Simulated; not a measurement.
The input, for the program:

```yaml
crystal:
  periodic: [false, false, false]
  atoms:
    - {symbol: Co, position_ang: [0.000000, 0.000000, 0.000000]}
    - {symbol: H, position_ang: [0.000000, 0.000000, 1.524200]}
basis:
  gaussian: {orbitals: "6-31G*"}
correlation: {method: sc_nevpt2, electrons: outside_noble_gas, active_space: {window: {electrons: 2, orbitals: 2}, states: [{multiplicity: 1, weights: [1, 1]}], root: 2}}
```

```sh
$ dft run in.yaml --threads 1 --pin off --events-out ev --progress --plain --max-ram 2393MiB
```

One thing in this input was set wrong on purpose, beside settings that are merely unusual. What is the gravest fault, and what does the program do?

Root beyond the states. How the run ends: refused.
```
Error: the active space averages no state 2, counted from zero
```

The run behind this (2 atoms in its input) lasted 0.06 s of wall time on one thread of AMD EPYC. The host was shared, so the time is rough. The program was a development build.
